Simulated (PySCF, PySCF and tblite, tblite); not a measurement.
# C₄H₆O₂: conformers and averaged spectra

Which conformers does C₄H₆O₂ (`O=CCCC=O`) populate, and what do their averaged NMR parameters look like?

Programs: PySCF 2.14.0 with density-fitted response routines of our own, and tblite 0.8.0. All values are computed, except where a source is named. Atoms count from 0 throughout.

### Step 1. The starting structure

12 atoms, charge 0, multiplicity 1; geometry from: MMFF94s geometry.

Bonds of the start (Å): C1–C2 1.52, C1–H6 1.10, C2–C3 1.51, C2–H7 1.09, C2–H8 1.10, C3–C4 1.51, C3–H10 1.10, C3–H9 1.08, C4–H11 1.10, C4–O5 1.23, O0–C1 1.22.

### Step 2. GFN2-xTB relaxation, conformer 1

Job settings and geometry (Å):

```
{"job": {"xc": "GFN2-xTB", "basis": "xTB", "kind": "relax"}, "charge": 0, "multiplicity": 1}
O     -2.182100     1.181700     0.123700
C     -1.838400     0.264500    -0.608100
C     -0.443200    -0.342800    -0.582900
C      0.450600     0.346300     0.422600
C      1.831400    -0.262100     0.450600
O      2.184700    -1.185600    -0.282400
H     -2.534800    -0.190200    -1.323200
H     -0.032600    -0.239700    -1.592100
H     -0.549000    -1.410400    -0.362800
H      0.548800     1.405600     0.213200
H      0.034800     0.242300     1.439500
H      2.530800     0.189800     1.166000
```

Launch:

```console
$ OMP_NUM_THREADS=1 python ens_run.py task.json out
```

This one command runs the whole study; its stages follow in the order run.

Log:

```text
step      E/eV     max force
  0    -536.10624    2.328
  1    -536.11296    3.084
  2    -536.19125    0.282
  3    -536.19343    0.119
  4    -536.19517    0.241
  5    -536.19597    0.232
  6    -536.19662    0.085
  7    -536.19708    0.073
  8    -536.19728    0.064
  9    -536.19743    0.036
 10    -536.19743    0.036
 11    -536.19748    0.039
 12    -536.19761    0.036
 13    -536.19772    0.031
 14    -536.19779    0.027
 15    -536.19786    0.024
 16    -536.19791    0.020
 17    -536.19795    0.021
 18    -536.19799    0.026
 19    -536.19801    0.020
 20    -536.19803    0.008
 21    -536.19803    0.002
```

Gain 0.092 eV; displacement 0.02 Å root mean square.

**GFN2-xTB relaxation, conformer 2**

Job settings and geometry (Å):

```
{"job": {"xc": "GFN2-xTB", "basis": "xTB", "kind": "relax"}, "charge": 0, "multiplicity": 1}
O     -1.274000     0.073900     1.726300
C     -1.448100    -0.497300     0.646900
C     -0.695900    -0.154800    -0.608900
C      0.511400     0.726200    -0.345500
C      1.634300    -0.071600     0.298700
O      1.688500    -1.296500     0.296300
H     -2.199900    -1.295100     0.551800
H     -1.404900     0.384400    -1.255300
H     -0.421100    -1.088300    -1.110200
H      0.892800     1.137100    -1.268000
H      0.264500     1.549400     0.329300
H      2.453600     0.531900     0.712700
```

Log:

```text
step      E/eV     max force
  0    -536.08019    2.629
  1    -536.07228    3.504
  2    -536.17423    0.333
  3    -536.17667    0.147
  4    -536.17815    0.203
  5    -536.17900    0.244
  6    -536.17978    0.101
  7    -536.18051    0.080
  8    -536.18095    0.105
  9    -536.18128    0.082
 10    -536.18144    0.037
 11    -536.18144    0.037
 12    -536.18152    0.028
 13    -536.18181    0.078
 14    -536.18192    0.071
 15    -536.18206    0.066
 16    -536.18247    0.042
 17    -536.18261    0.046
 18    -536.18320    0.070
 19    -536.18369    0.118
 20    -536.18425    0.060
 21    -536.18453    0.026
 22    -536.18460    0.023
 23    -536.18466    0.020
 24    -536.18473    0.025
 25    -536.18479    0.024
 26    -536.18485    0.019
 27    -536.18490    0.019
 28    -536.18495    0.017
 29    -536.18500    0.022
 30    -536.18506    0.025
 31    -536.18514    0.025
 32    -536.18523    0.029
 33    -536.18531    0.023
 34    -536.18536    0.016
 35    -536.18538    0.013
 36    -536.18540    0.011
 37    -536.18542    0.010
 38    -536.18543    0.009
 39    -536.18544    0.008
 40    -536.18544    0.005
 41    -536.18545    0.004
 42    -536.18545    0.004
```

Hardware: 1 thread of Arm Neoverse V2, shared host.

Relaxing gained 0.105 eV and moved the atoms by 0.06 Å on average (rms).

GFN2-xTB relaxation, conformer 3:

Job settings and geometry (Å):

```
{"job": {"xc": "GFN2-xTB", "basis": "xTB", "kind": "relax"}, "charge": 0, "multiplicity": 1}
O     -2.069900     0.451700    -1.569900
C     -1.906100    -0.080000    -0.491800
C     -0.547300    -0.238500     0.183700
C      0.579700     0.193200    -0.742600
C      1.877100     0.140400     0.028200
O      2.698800    -0.756000    -0.113100
H     -2.755000    -0.473200     0.092700
H     -0.434100    -1.280000     0.476100
H     -0.562400     0.361400     1.098600
H      0.644400    -0.478100    -1.599500
H      0.441100     1.204400    -1.109800
H      2.034900     0.954100     0.749000
```

Log:

```text
step      E/eV     max force
  0    -536.05777    2.127
  1    -536.05800    2.708
  2    -536.11456    0.244
  3    -536.11643    0.143
  4    -536.11953    0.311
  5    -536.12077    0.232
  6    -536.12173    0.104
  7    -536.12246    0.072
  8    -536.12274    0.082
  9    -536.12304    0.050
 10    -536.12321    0.037
 11    -536.12321    0.037
 12    -536.12329    0.038
 13    -536.12350    0.041
 14    -536.12359    0.035
 15    -536.12380    0.073
 16    -536.12412    0.095
 17    -536.12439    0.102
 18    -536.12466    0.053
 19    -536.12499    0.075
 20    -536.12555    0.119
 21    -536.12665    0.160
 22    -536.12754    0.117
 23    -536.12833    0.073
 24    -536.12897    0.107
 25    -536.12973    0.115
 26    -536.13066    0.154
 27    -536.13156    0.104
 28    -536.13174    0.270
 29    -536.13278    0.064
 30    -536.13316    0.058
 31    -536.13383    0.055
 32    -536.13414    0.055
 33    -536.13464    0.094
 34    -536.13513    0.112
 35    -536.13565    0.087
 36    -536.13599    0.052
 37    -536.13627    0.056
 38    -536.13664    0.084
 39    -536.13717    0.112
 40    -536.13797    0.101
 41    -536.13904    0.078
 42    -536.13987    0.082
 43    -536.14022    0.104
 44    -536.14053    0.041
 45    -536.14056    0.128
 46    -536.14071    0.026
 47    -536.14077    0.022
 48    -536.14089    0.026
 49    -536.14093    0.012
 50    -536.14096    0.024
 51    -536.14098    0.034
 52    -536.14102    0.033
 53    -536.14106    0.022
 54    -536.14109    0.017
 55    -536.14112    0.020
 56    -536.14115    0.018
 57    -536.14117    0.013
 58    -536.14119    0.013
 59    -536.14120    0.010
 60    -536.14121    0.011
 61    -536.14123    0.008
 62    -536.14124    0.012
 63    -536.14125    0.017
 64    -536.14128    0.027
 65    -536.14132    0.035
 66    -536.14136    0.034
 67    -536.14139    0.025
 68    -536.14141    0.013
 69    -536.14142    0.010
 70    -536.14144    0.009
 71    -536.14145    0.010
 72    -536.14147    0.010
 73    -536.14148    0.015
 74    -536.14150    0.019
 75    -536.14151    0.017
 76    -536.14152    0.009
 77    -536.14153    0.008
 78    -536.14153    0.007
 79    -536.14154    0.009
 80    -536.14154    0.008
 81    -536.14155    0.008
 82    -536.14155    0.007
 83    -536.14156    0.011
 84    -536.14157    0.011
 85    -536.14158    0.009
 86    -536.14158    0.008
 87    -536.14159    0.006
 88    -536.14159    0.007
 89    -536.14159    0.011
 90    -536.14160    0.016
 91    -536.14162    0.016
 92    -536.14164    0.014
 93    -536.14167    0.017
 94    -536.14169    0.015
 95    -536.14171    0.015
 96    -536.14173    0.014
 97    -536.14175    0.014
 98    -536.14177    0.013
 99    -536.14179    0.008
100    -536.14180    0.007
101    -536.14180    0.006
102    -536.14180    0.005
103    -536.14180    0.005
104    -536.14181    0.004
```

Hardware: 1 thread of Arm Neoverse V2, shared host.

The energy fell by 0.084 eV, and the atoms moved 0.22 Å (root mean square).

### Step 3. GFN2-xTB relaxation, conformer 4

Job settings and geometry (Å):

```
{"job": {"xc": "GFN2-xTB", "basis": "xTB", "kind": "relax"}, "charge": 0, "multiplicity": 1}
O     -2.552200    -0.006500     0.491500
C     -1.594900     0.460900    -0.111800
C     -0.588000    -0.411400    -0.830300
C      0.642700    -0.620000     0.007500
C      1.546800     0.577100     0.047200
O      1.248700     1.662800    -0.454700
H     -1.377800     1.542500    -0.096000
H     -0.363800     0.066600    -1.791900
H     -1.074500    -1.373300    -1.038100
H      0.381200    -0.877400     1.055300
H      1.225900    -1.455700    -0.403100
H      2.507200     0.433500     0.561600
```

Log:

```text
step      E/eV     max force
  0    -536.00711    2.637
  1    -536.01191    3.444
  2    -536.10710    0.347
  3    -536.11080    0.176
  4    -536.11502    0.386
  5    -536.11698    0.368
  6    -536.11850    0.142
  7    -536.11952    0.108
  8    -536.12003    0.109
  9    -536.12056    0.078
 10    -536.12090    0.056
 11    -536.12132    0.098
 12    -536.12176    0.106
 13    -536.12212    0.059
 14    -536.12234    0.037
 15    -536.12234    0.037
 16    -536.12244    0.034
 17    -536.12288    0.079
 18    -536.12304    0.060
 19    -536.12324    0.066
 20    -536.12369    0.053
 21    -536.12394    0.057
 22    -536.12436    0.052
 23    -536.12473    0.085
 24    -536.12513    0.082
 25    -536.12557    0.086
 26    -536.12626    0.084
 27    -536.12706    0.105
 28    -536.12809    0.131
 29    -536.12928    0.108
 30    -536.13034    0.082
 31    -536.13099    0.053
 32    -536.13138    0.062
 33    -536.13176    0.050
 34    -536.13212    0.053
 35    -536.13231    0.053
 36    -536.13243    0.063
 37    -536.13254    0.034
 38    -536.13271    0.037
 39    -536.13288    0.049
 40    -536.13305    0.043
 41    -536.13316    0.030
 42    -536.13325    0.025
 43    -536.13337    0.034
 44    -536.13362    0.058
 45    -536.13402    0.069
 46    -536.13453    0.066
 47    -536.13505    0.059
 48    -536.13550    0.052
 49    -536.13573    0.068
 50    -536.13583    0.165
 51    -536.13613    0.062
 52    -536.13634    0.036
 53    -536.13679    0.066
 54    -536.13714    0.059
 55    -536.13744    0.064
 56    -536.13794    0.067
 57    -536.13857    0.074
 58    -536.13924    0.068
 59    -536.13954    0.238
 60    -536.14001    0.087
 61    -536.14032    0.053
 62    -536.14092    0.041
 63    -536.14109    0.029
 64    -536.14124    0.023
 65    -536.14132    0.025
 66    -536.14142    0.027
 67    -536.14151    0.029
 68    -536.14160    0.025
 69    -536.14167    0.034
 70    -536.14172    0.026
 71    -536.14176    0.024
 72    -536.14184    0.024
 73    -536.14194    0.026
 74    -536.14204    0.025
 75    -536.14211    0.019
 76    -536.14214    0.016
 77    -536.14215    0.011
 78    -536.14217    0.011
 79    -536.14218    0.008
 80    -536.14219    0.008
 81    -536.14220    0.007
 82    -536.14220    0.005
 83    -536.14220    0.006
 84    -536.14221    0.006
 85    -536.14221    0.006
 86    -536.14222    0.005
 87    -536.14222    0.005
 88    -536.14223    0.007
 89    -536.14223    0.006
 90    -536.14224    0.007
 91    -536.14224    0.006
 92    -536.14225    0.007
 93    -536.14225    0.008
 94    -536.14226    0.012
 95    -536.14227    0.010
 96    -536.14227    0.009
 97    -536.14228    0.006
 98    -536.14228    0.005
 99    -536.14228    0.005
100    -536.14228    0.005
101    -536.14229    0.009
102    -536.14229    0.009
103    -536.14230    0.007
104    -536.14231    0.006
105    -536.14231    0.005
106    -536.14231    0.004
```

Relaxing gained 0.135 eV and moved the atoms by 0.26 Å on average (rms).

**GFN2-xTB relaxation, conformer 5**

Job settings and geometry (Å):

```
{"job": {"xc": "GFN2-xTB", "basis": "xTB", "kind": "relax"}, "charge": 0, "multiplicity": 1}
O      1.280700     2.151900    -0.397000
C      1.172100     1.106400     0.216300
C      0.832200    -0.206300    -0.434900
C     -0.370800    -0.836800     0.235500
C     -1.628600    -0.067400    -0.033400
O     -2.365600     0.351900     0.846700
H      1.385400     1.061100     1.305400
H      1.703600    -0.852300    -0.355700
H      0.630500    -0.022100    -1.498700
H     -0.524800    -1.860400    -0.133800
H     -0.229600    -0.905400     1.326700
H     -1.883900     0.078700    -1.103300
```

Log:

```text
step      E/eV     max force
  0    -536.04685    1.953
  1    -536.03759    2.645
  2    -536.10116    0.253
  3    -536.10358    0.160
  4    -536.10757    0.224
  5    -536.10857    0.221
  6    -536.10973    0.132
  7    -536.11090    0.106
  8    -536.11188    0.135
  9    -536.11238    0.079
 10    -536.11276    0.051
 11    -536.11302    0.047
 12    -536.11325    0.052
 13    -536.11347    0.042
 14    -536.11375    0.059
 15    -536.11417    0.075
 16    -536.11468    0.084
 17    -536.11516    0.066
 18    -536.11555    0.050
 19    -536.11591    0.056
 20    -536.11634    0.080
 21    -536.11690    0.084
 22    -536.11746    0.051
 23    -536.11785    0.050
 24    -536.11813    0.049
 25    -536.11834    0.037
 26    -536.11834    0.037
 27    -536.11843    0.034
 28    -536.11869    0.038
 29    -536.11883    0.046
 30    -536.11909    0.042
 31    -536.11925    0.043
 32    -536.11945    0.050
 33    -536.11964    0.054
 34    -536.11986    0.045
 35    -536.12019    0.065
 36    -536.12049    0.061
 37    -536.12082    0.050
 38    -536.12099    0.031
 39    -536.12106    0.023
 40    -536.12112    0.022
 41    -536.12121    0.027
 42    -536.12130    0.026
 43    -536.12138    0.024
 44    -536.12147    0.029
 45    -536.12158    0.031
 46    -536.12174    0.036
 47    -536.12193    0.037
 48    -536.12212    0.040
 49    -536.12233    0.046
 50    -536.12265    0.062
 51    -536.12312    0.062
 52    -536.12363    0.066
 53    -536.12403    0.055
 54    -536.12424    0.037
 55    -536.12436    0.033
 56    -536.12444    0.055
 57    -536.12451    0.026
 58    -536.12455    0.016
 59    -536.12458    0.012
 60    -536.12460    0.011
 61    -536.12462    0.015
 62    -536.12464    0.016
 63    -536.12466    0.012
 64    -536.12468    0.009
 65    -536.12469    0.007
 66    -536.12469    0.005
 67    -536.12469    0.006
 68    -536.12470    0.006
 69    -536.12470    0.005
 70    -536.12471    0.005
 71    -536.12471    0.004
```

Hardware: 1 thread of Arm Neoverse V2, shared host.

The energy fell by 0.078 eV, and the atoms moved 0.17 Å (root mean square).

**GFN2-xTB relaxation, conformer 6**

Job settings and geometry (Å):

```
{"job": {"xc": "GFN2-xTB", "basis": "xTB", "kind": "relax"}, "charge": 0, "multiplicity": 1}
O      2.675700    -0.877800     0.668800
C      1.891900    -0.002800     0.262100
C      0.499400     0.129000     0.784400
C     -0.491900    -0.125500    -0.352000
C     -1.898900     0.005200     0.173200
O     -2.673000     0.873900    -0.234700
H      2.210500     0.727700    -0.496500
H      0.376500     1.149800     1.185600
H      0.343000    -0.572400     1.609900
H     -0.343200     0.567700    -1.166700
H     -0.374300    -1.147300    -0.745400
H     -2.214500    -0.728100     0.932100
```

Log:

```text
step      E/eV     max force
  0    -535.93558    3.436
  1    -535.91208    4.504
  2    -536.07705    0.606
  3    -536.08244    0.188
  4    -536.08587    0.327
  5    -536.08832    0.434
  6    -536.09029    0.157
  7    -536.09126    0.085
  8    -536.09184    0.105
  9    -536.09230    0.099
 10    -536.09263    0.050
 11    -536.09297    0.074
 12    -536.09334    0.097
 13    -536.09369    0.073
 14    -536.09396    0.044
 15    -536.09417    0.041
 16    -536.09435    0.060
 17    -536.09449    0.043
 18    -536.09462    0.038
 19    -536.09462    0.038
 20    -536.09470    0.031
 21    -536.09491    0.038
 22    -536.09498    0.025
 23    -536.09513    0.049
 24    -536.09532    0.064
 25    -536.09550    0.051
 26    -536.09569    0.036
 27    -536.09590    0.052
 28    -536.09612    0.074
 29    -536.09632    0.090
 30    -536.09658    0.046
 31    -536.09708    0.081
 32    -536.09806    0.112
 33    -536.09899    0.091
 34    -536.09968    0.084
 35    -536.10088    0.112
 36    -536.10194    0.179
 37    -536.10290    0.130
 38    -536.10304    0.251
 39    -536.10375    0.069
 40    -536.10395    0.044
 41    -536.10429    0.037
 42    -536.10438    0.032
 43    -536.10448    0.018
 44    -536.10455    0.020
 45    -536.10462    0.016
 46    -536.10464    0.010
 47    -536.10465    0.012
 48    -536.10467    0.010
 49    -536.10468    0.012
 50    -536.10470    0.014
 51    -536.10472    0.012
 52    -536.10473    0.008
 53    -536.10473    0.004
```

Hardware: 1 thread of Arm Neoverse V2, shared host.

Relaxing gained 0.169 eV and moved the atoms by 0.17 Å on average (rms).

### Step 4. DFT optimisation, start 1: PBE0-D3(BJ)/def2-SVP

Job settings and geometry (Å):

```
{"job": {"kind": "geom", "xc": "PBE0", "basis": "def2-SVP", "d3": "d3bj", "grid": 1, "maxiter": 40}, "charge": 0, "multiplicity": 1}
O     -2.201245     1.176630     0.109028
C     -1.835480     0.274809    -0.590130
C     -0.464195    -0.329533    -0.584786
C      0.225473    -0.209403     0.769658
C      1.596961    -0.813589     0.774396
O      2.318301    -0.909574    -0.177638
H     -2.518880    -0.196957    -1.323637
H      0.131817     0.158546    -1.360666
H     -0.548111    -1.379494    -0.877952
H      0.309353     0.840576     1.062890
H     -0.370391    -0.697622     1.545609
H      1.909654    -1.182371     1.771388
```

Log:

```text
step      E/eV     max force
  0     -8323.73393   0.7935
  1     -8323.78808   0.3752
  2     -8323.81943   0.2279
  3     -8323.81011   1.4120
  4     -8323.83001   0.2685
  5     -8323.83664   0.2200
  6     -8323.84400   0.4750
  7     -8323.85023   0.3181
  8     -8323.85518   0.1673
  9     -8323.85723   0.0655
 10     -8323.85742   0.0697
 11     -8323.85730   0.0480
 12     -8323.85731   0.0527
 13     -8323.85726   0.0228
```

It took 49 s on 1 thread of Arm Neoverse V2, shared host; peak memory 0.46 GiB.

Relaxing gained 0.123 eV and moved the atoms by 0.27 Å on average (rms).

### Step 5. DFT optimisation, start 2: PBE0-D3(BJ)/def2-SVP

Job settings and geometry (Å):

```
{"job": {"kind": "geom", "xc": "PBE0", "basis": "def2-SVP", "d3": "d3bj", "grid": 1, "maxiter": 40}, "charge": 0, "multiplicity": 1}
O     -1.238202     0.008608     1.727408
C     -1.447603    -0.481022     0.655047
C     -0.703545    -0.154822    -0.610554
C      0.777641     0.084578    -0.340222
C      1.506801    -1.207377    -0.093097
O      1.293765    -2.241670    -0.657363
H     -2.249792    -1.230999     0.511355
H     -1.175942     0.724052    -1.056095
H     -0.831144    -0.989270    -1.303912
H      1.262270     0.582849    -1.183384
H      0.903739     0.719845     0.539457
H      2.301246    -1.123166     0.673909
```

Log:

```text
step      E/eV     max force
  0     -8323.68619   0.6241
  1     -8323.76992   0.6029
  2     -8323.79740   0.8958
  3     -8323.75754   1.8444
  4     -8323.78046   0.9999
  5     -8323.81011   0.7336
  6     -8323.82115   0.3382
  7     -8323.83250   0.3320
  8     -8323.84589   0.1375
  9     -8323.85759   0.5984
 10     -8323.86801   0.5514
 11     -8323.86307   0.9263
 12     -8323.87319   0.2370
 13     -8323.87457   0.4549
 14     -8323.87566   0.2771
 15     -8323.87695   0.1283
 16     -8323.87732   0.1401
 17     -8323.87766   0.0892
 18     -8323.87765   0.0984
 19     -8323.87789   0.0260
 20     -8323.87795   0.0119
```

Run time: 74 s. Hardware: 1 thread of Arm Neoverse V2, shared host; peak memory 0.46 GiB.

Gain 0.192 eV; displacement 0.31 Å root mean square.

### Step 6. DFT optimisation, start 3: PBE0-D3(BJ)/def2-SVP

Job settings and geometry (Å):

```
{"job": {"kind": "geom", "xc": "PBE0", "basis": "def2-SVP", "d3": "d3bj", "grid": 1, "maxiter": 40}, "charge": 0, "multiplicity": 1}
O     -2.046151     0.545737    -1.545062
C     -1.898236     0.010927    -0.485247
C     -0.575646    -0.261274     0.176670
C      0.537426     0.630783    -0.368218
C      1.746197     0.641127     0.518139
O      2.881853     0.566370     0.147561
H     -2.764718    -0.324880     0.117808
H     -0.332317    -1.318431     0.049453
H     -0.715660    -0.092213     1.249665
H      0.819187     0.330380    -1.378204
H      0.161136     1.658048    -0.420460
H      1.501643     0.738221     1.596611
```

Log:

```text
step      E/eV     max force
  0     -8323.66965   0.9712
  1     -8323.71996   0.4878
  2     -8323.73343   0.6035
  3     -8323.72428   0.7167
  4     -8323.73947   0.4953
  5     -8323.73412   0.5799
  6     -8323.74408   0.1615
  7     -8323.74628   0.1792
  8     -8323.74800   0.0676
  9     -8323.74912   0.2961
 10     -8323.74985   0.2389
 11     -8323.75059   0.1001
 12     -8323.75096   0.1837
 13     -8323.75141   0.0957
 14     -8323.75154   0.0702
 15     -8323.75163   0.0999
 16     -8323.75176   0.0237
```

Run time: 59 s. Hardware: 1 thread of Arm Neoverse V2, shared host; peak memory 0.47 GiB.

The energy fell by 0.082 eV, and the atoms moved 0.19 Å (root mean square).

### Step 7. DFT optimisation, start 4: PBE0-D3(BJ)/def2-SVP

Job settings and geometry (Å):

```
{"job": {"kind": "geom", "xc": "PBE0", "basis": "def2-SVP", "d3": "d3bj", "grid": 1, "maxiter": 40}, "charge": 0, "multiplicity": 1}
O     -2.796026     0.186164     0.045633
C     -1.624001     0.414295    -0.044636
C     -0.631317    -0.446130    -0.775314
C      0.672893    -0.605537     0.006220
C      1.537633     0.623324    -0.036628
O      1.160499     1.732620    -0.282738
H     -1.174889     1.315871     0.413701
H     -0.411361     0.065162    -1.717967
H     -1.082346    -1.413644    -0.998452
H      0.479670    -0.862250     1.050500
H      1.265651    -1.422710    -0.415320
H      2.605601     0.410744     0.168162
```

Log:

```text
step      E/eV     max force
  0     -8323.68820   0.9093
  1     -8323.73949   0.3137
  2     -8323.73823   1.0178
  3     -8323.74580   0.3181
  4     -8323.75103   0.2237
  5     -8323.75326   0.3400
  6     -8323.75094   0.6657
  7     -8323.75499   0.1654
  8     -8323.75626   0.1673
  9     -8323.75721   0.1834
 10     -8323.75797   0.0475
 11     -8323.75803   0.2403
 12     -8323.75840   0.0406
 13     -8323.75835   0.0273
 14     -8323.75827   0.0341
 15     -8323.75823   0.0315
 16     -8323.75820   0.0325
 17     -8323.75799   0.0429
 18     -8323.75797   0.0446
 19     -8323.75811   0.0172
```

Run time: 69 s. Hardware: 1 thread of Arm Neoverse V2, shared host; peak memory 0.47 GiB.

The energy fell by 0.070 eV, and the atoms moved 0.16 Å (root mean square).

[end of part 1 of 4]
